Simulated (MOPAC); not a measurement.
# RM1 run of C3H4O (methylketene)

What is the adiabatic ionisation energy of C3H4O (methylketene) at RM1? 

The results are computed with MOPAC 23.2.5.

19 further runs of the same task are left out: 19 set aside as unsound or not needed.

### Step 1. The structure to begin with

The species is C3H4O (8 atoms), meant as a singlet with charge 0. SMILES: `CC=C=O`. All atoms were displaced at random from a relaxed shape. The run starts from this shape.

Bond lengths: C1–C2 1.475 Å, C2–C3 1.304 Å, C3–O4 1.159 Å, C1–H5 1.126 Å, C1–H6 1.101 Å, C1–H7 1.071 Å, C2–H8 1.079 Å. Angles: C1–C2–C3 125.0°, C2–C3–O4 178.7°, C1–C2–H8 117.7°, C3–C2–H8 117.4°, C2–C1–H5 110.6°, C2–C1–H6 109.6°, C2–C1–H7 112.0°, H5–C1–H6 108.3°, H5–C1–H7 107.7°, H6–C1–H7 108.5°.

### Step 2. A structure relaxation at RM1

File mol.mop:

```
RM1 GNORM=0.05 DISP PRECISE MULLIK CYCLES=300 THREADS=1 AUX(PRECISION=6)
C3H4O optimise

C     -0.518304     0.787884    -0.175905
C     -0.072824    -0.544764     0.273957
C      1.122076    -1.033842     0.092144
O      2.194760    -1.447447    -0.058092
H     -1.363803     0.694532    -0.913194
H     -0.875643     1.369389     0.687460
H      0.269618     1.335483    -0.651418
H     -0.797630    -1.176312     0.763069
```

On the command line:

```
$ mopac mol.mop
```

mol.out:

```text
MOPAC v23.2.5
RM1 CALCULATION RESULTS
[...]
 *  GNORM      - EXIT WHEN GRADIENT NORM DROPS BELOW 0.050
[...]
           Empirical Formula: C3 H4 O  =     8 atoms
      MOLECULAR POINT GROUP   :   Cs
[...]
 CYCLE:     1 TIME:   0.000 TIME LEFT:  2.00D  GRAD.:    53.766 HEAT: -15.67272
[...]
 CYCLE:    22 TIME:   0.000 TIME LEFT:  2.00D  GRAD.:     0.037 HEAT: -16.82835
[...]
     SCF FIELD WAS ACHIEVED
[...]
                              SUM =        -16.82835 KCAL/MOL = FINAL HEAT OF FORMATION
          TOTAL ENERGY            =       -748.06647 EV
          ELECTRONIC ENERGY       =      -2031.84556 EV
          CORE-CORE REPULSION     =       1283.77910 EV
          COSMO AREA              =         96.18 SQUARE ANGSTROMS
          COSMO VOLUME            =         78.05 CUBIC ANGSTROMS
          GRADIENT NORM           =          0.03675          =       0.01299 PER ATOM
          IONIZATION POTENTIAL    =          9.064961 EV
          HOMO LUMO ENERGIES (EV) =         -9.065  0.615
          NO. OF FILLED LEVELS    =         11
          MOLECULAR WEIGHT        =         56.0640         POINT GROUP:  Cs
[...]
                             CARTESIAN COORDINATES
   1    C       -0.505090586     0.775250228    -0.176953616
   2    C       -0.097990882    -0.572678569     0.285396536
   3    C        1.115173619    -1.021134118     0.095342466
   4    O        2.199661966    -1.428818338    -0.070848314
   5    H       -1.327372956     0.711027747    -0.905979346
   6    H       -0.864411928     1.389063016     0.663135978
   7    H        0.306807888     1.338735042    -0.659791387
   8    H       -0.836919610    -1.193846970     0.792464052
           Empirical Formula: C3 H4 O  =     8 atoms
      MOLECULAR POINT GROUP   :   Cs
[...]
              NET ATOMIC CHARGES AND DIPOLE CONTRIBUTIONS
  ATOM NO.   TYPE          CHARGE      No. of ELECS.   s-Pop       p-Pop
    1          C          -0.060605        4.0606     1.13254     2.92807
    2          C          -0.407012        4.4070     1.15881     3.24820
    3          C           0.315207        3.6848     1.21343     2.47136
    4          O          -0.178783        6.1788     1.89345     4.28534
    5          H           0.056946        0.9431     0.94305
    6          H           0.057254        0.9427     0.94275
    7          H           0.049998        0.9500     0.95000
    8          H           0.166995        0.8330     0.83300
 DIPOLE           X         Y         Z       TOTAL
 POINT-CHG.    -1.060     0.515     0.111     1.184
 HYBRID         0.030    -0.092     0.030     0.101
 SUM           -1.030     0.423     0.141     1.122
[...]
 * JOB ENDED NORMALLY *
[...]
```

Run time: 0.06 s. Hardware: 1 thread of Arm Neoverse V1, shared host.

The path in brief:

| step | energy from the first frame kept (eV) | largest force (eV/Å) |
| --- | --- | --- |
| 0 | 0.0000 | 1.2144 |
| 1 | -0.0202 | 1.8244 |
| 2 | -0.0374 | 0.6197 |
| 3 | -0.0415 | 0.6136 |
| 4 | -0.0434 | 0.4578 |
| 5 | -0.0445 | 0.4845 |
| 6 | -0.0474 | 0.1416 |
| 7 | -0.0480 | 0.0631 |
| 8 | -0.0478 | 0.1690 |
| 9 | -0.0484 | 0.0860 |
| 10 | -0.0486 | 0.0548 |
| 11 | -0.0490 | 0.0593 |
| 12 | -0.0495 | 0.0531 |
| 13 | -0.0498 | 0.0495 |
| 14 | -0.0500 | 0.0256 |
| 15 | -0.0501 | 0.0125 |
| 16 | -0.0501 | 0.0089 |
| 17 | -0.0501 | 0.0064 |
| 18 | -0.0501 | 0.0040 |
| 19 | -0.0501 | 0.0021 |
| 20 | -0.0501 | 0.0015 |
| 21 | -0.0501 | 0.0007 |

After the run. Bond lengths: C1–C2 1.482 Å, C2–C3 1.307 Å, C3–O4 1.170 Å, C1–H5 1.101 Å, C1–H6 1.101 Å, C1–H7 1.100 Å, C2–H8 1.090 Å. Angles: C1–C2–C3 121.4°, C2–C3–O4 179.6°, C1–C2–H8 118.5°, C3–C2–H8 120.1°, C2–C1–H5 111.0°, C2–C1–H6 111.0°, C2–C1–H7 113.6°, H5–C1–H6 107.1°, H5–C1–H7 106.9°, H6–C1–H7 106.9°.

### Step 3. The doublet cation: a structure relaxation at RM1

File run.mop:

```
RM1 DISP GNORM=0.05 CHARGE=1 CYCLES=300 DOUBLET AUX(PRECISION=9) THREADS=1
RM1 optimise

C     -0.505091 +1     0.775250 +1    -0.176954 +1
C     -0.097991 +1    -0.572679 +1     0.285397 +1
C      1.115174 +1    -1.021134 +1     0.095342 +1
O      2.199662 +1    -1.428818 +1    -0.070848 +1
H     -1.327373 +1     0.711028 +1    -0.905979 +1
H     -0.864412 +1     1.389063 +1     0.663136 +1
H      0.306808 +1     1.338735 +1    -0.659791 +1
H     -0.836920 +1    -1.193847 +1     0.792464 +1
```

On the command line:

```
$ mopac run.mop
```

run.out (excerpt; [...] marks lines left out):

```text
MOPAC v23.2.5
RM1 CALCULATION RESULTS
[...]
 *  GNORM      - EXIT WHEN GRADIENT NORM DROPS BELOW 0.050
[...]
           Empirical Formula: C3 H4 O  =     8 atoms
      MOLECULAR POINT GROUP   :   Cs
[...]
 CYCLE:     1 TIME:   0.008 TIME LEFT:  2.00D  GRAD.:   226.363 HEAT:  183.7808
[...]
 CYCLE:    27 TIME:   0.000 TIME LEFT:  2.00D  GRAD.:     0.033 HEAT:  177.3782
[...]
     SCF FIELD WAS ACHIEVED
[...]
                              SUM =        177.37820 KCAL/MOL = FINAL HEAT OF FORMATION
          TOTAL ENERGY            =       -739.64487 EV
          ELECTRONIC ENERGY       =      -2017.71595 EV
          CORE-CORE REPULSION     =       1278.07107 EV
          COSMO AREA              =         96.39 SQUARE ANGSTROMS
          COSMO VOLUME            =         78.41 CUBIC ANGSTROMS
          GRADIENT NORM           =          0.03278          =       0.01159 PER ATOM
          IONIZATION POTENTIAL    =         16.171596 EV
          ALPHA SOMO LUMO (EV)    =        -16.172 -6.475
          BETA  SOMO LUMO (EV)    =        -18.372 -7.792
          NO. OF ALPHA ELECTRONS  =         11
          NO. OF BETA  ELECTRONS  =         10
          MOLECULAR WEIGHT        =         56.0640         POINT GROUP:  Cs
[...]
                             CARTESIAN COORDINATES
[...]
              NET ATOMIC CHARGES AND DIPOLE CONTRIBUTIONS
  ATOM NO.   TYPE          CHARGE      No. of ELECS.   s-Pop       p-Pop
    1          C          -0.238463        4.2385     1.15244     3.08602
    2          C           0.002844        3.9972     1.21838     2.77877
    3          C           0.404758        3.5952     1.26847     2.32677
    4          O           0.139173        5.8608     1.88697     3.97386
    5          H           0.172048        0.8280     0.82795
    6          H           0.171815        0.8282     0.82819
    7          H           0.131016        0.8690     0.86898
    8          H           0.216810        0.7832     0.78319
 DIPOLE           X         Y         Z       TOTAL
 POINT-CHG.    -1.578     0.082     0.456     1.644
 HYBRID         0.315    -0.223    -0.003     0.386
 SUM           -1.262    -0.141     0.453     1.349
[...]
                    (S**2)  =    0.762341
[...]
 * JOB ENDED NORMALLY *
[...]
```

Run time: 0.08 s. Hardware: 1 thread of Arm Neoverse V1, shared host.

Steps, from the record of the run:

```csv
step,energy from the first frame kept (eV),largest force (eV/Å)
0,0.0000,7.8313
2,-0.2627,0.8233
4,-0.2740,0.2544
6,-0.2766,0.1413
8,-0.2774,0.0387
10,-0.2776,0.0188
12,-0.2776,0.0039
14,-0.2776,0.0058
16,-0.2776,0.0026
18,-0.2776,0.0015
20,-0.2776,0.0070
22,-0.2776,0.0019
24,-0.2776,0.0064
26,-0.2776,0.0008
```

After the run. Bond lengths: C1–C2 1.454 Å, C2–C3 1.397 Å, C3–O4 1.132 Å, C1–H5 1.112 Å, C1–H6 1.112 Å, C1–H7 1.102 Å, C2–H8 1.103 Å. Angles: C1–C2–C3 119.6°, C2–C3–O4 179.8°, C1–C2–H8 122.3°, C3–C2–H8 118.0°, C2–C1–H5 110.7°, C2–C1–H6 110.8°, C2–C1–H7 116.5°, H5–C1–H6 104.0°, H5–C1–H7 107.0°, H6–C1–H7 107.1°.

### Step 4. What came out

Level: RM1.

```
                                                               quantity           value
                                    run 1, RM1: total energy at the end    -27.49094 Eh
                                              run 1, RM1: dipole moment          1.12 D
                                                run 1, RM1: HOMO energy        -9.06 eV
                                                run 1, RM1: LUMO energy         0.61 eV
                                              run 1, RM1: HOMO–LUMO gap         9.68 eV
                                          run 1, RM1: heat of formation  -16.8 kcal/mol
                                doublet cation: total energy at the end    -27.18145 Eh
                             doublet cation: HOMO energy (over α and β)       -16.17 eV
                             doublet cation: LUMO energy (over α and β)        -7.79 eV
                                      doublet cation: heat of formation  177.4 kcal/mol
                                                   doublet cation: ⟨S²⟩           0.762
adiabatic ionisation energy (to the doublet cation, no zero-point term)        8.422 eV
```

What this shows: The adiabatic ionisation energy (to the doublet cation, no zero-point term) is 8.42 eV (194 kcal/mol). The optimisation (run 1, RM1) took 21 steps and changed the energy by -0.050 eV. The optimisation (doublet cation) took 26 steps and changed the energy by -0.278 eV.
